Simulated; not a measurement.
C3H3NO can be A, `C=C(O)C#N`, or B, `c1cnoc1`.

Gas-phase electronic energies from the program, PBE0-D4/def2-TZVP geometries. CCSD(T)/CBS adds triple-zeta CCSD(T) − MP2 to the extrapolated MP2 energy (def2 sets, frozen cores). Functionals use def2-TZVPP. Each species was taken in one conformer, which may not be the lowest.

A:

```xyz
8

C    -0.197   -0.697    1.047
C    -0.063    0.161    0.040
O    -0.475    1.450    0.124
C     0.531   -0.231   -1.203
N     1.001   -0.495   -2.222
H     0.145   -1.715    0.938
H    -0.649   -0.382    1.978
H    -0.293    1.909   -0.701
```

B:

```xyz
8

C     0.0203   -0.4243   -0.6548
C     0.0893    0.9776   -0.4708
N     0.0223    1.3091    0.7868
O    -0.0940    0.1279    1.4759
C    -0.0936   -0.8859    0.6108
H     0.0504   -0.9878   -1.5714
H     0.1858    1.7564   -1.2132
H    -0.1804   -1.8731    1.0366
```

(1) Which is lower in electronic energy at CCSD(T)/CBS, and by how much? (Best estimate.)

(2) Give E(B) − E(A) in kcal/mol with PBE-D4, CCSD(T)/def2-TZVPP, MP2/def2-TZVPP, ωB97M-V, PBE0-D4, B2PLYP, HF/def2-TZVPP. (Estimate.)

(3) Does the order hold for the free energy at 298.15 K (harmonic terms from PBE0-D4)? (Estimate.)

Largest T1 diagnostic: 0.016.

Answers

(1) The calculation gave: A, by 12.9 kcal/mol.

(2) Computed: PBE-D4 5.6, CCSD(T)/def2-TZVPP 13.5, MP2/def2-TZVPP 12.3, ωB97M-V 10.6, PBE0-D4 6.1, B2PLYP 13.2, HF/def2-TZVPP 22.5. None reverses the order clearly.

(3) The program gave: Yes: G(B) − G(A) = +16.0 kcal/mol, for one conformer each.

In def2-TZVPP, CCSD(T) changes the Hartree–Fock value by −9.0 kcal/mol (the triples alone add −2.1 kcal/mol) and MP2 changes it by −10.2 kcal/mol. Leaving LDA and LC-ωPBE aside and taking each functional with its dispersion term where it has one, the values, not all of them listed here, spread over 8.1 kcal/mol, from PBE-D4 to BHLYP-D4. LDA lies −8.4 kcal/mol from PBE without D4.

Wall times of runs on species here (8 atoms): LC-wPBE/def2-TZVPP single point (2 runs), 1.2 to 2.6 s each; BHLYP-D4/def2-TZVPP single point (2 runs), 1.2 to 2.8 s each; PBE0-D4/def2-TZVPP single point (2 runs), 1.2 to 2.9 s each; wB97M-V/def2-TZVPP single point (2 runs), 4.5 to 11 s each; PBE0-D4/def2-TZVP relaxation (2 runs), 10 to 20 s each; PBE0-D4/def2-TZVP vibrational analysis (2 runs), 50 s to 1.8 min each. They ran on 2 to 4 threads of Arm Neoverse V1 or Arm Neoverse V2. The hosts were shared, so the times are rough. The program was a development build.
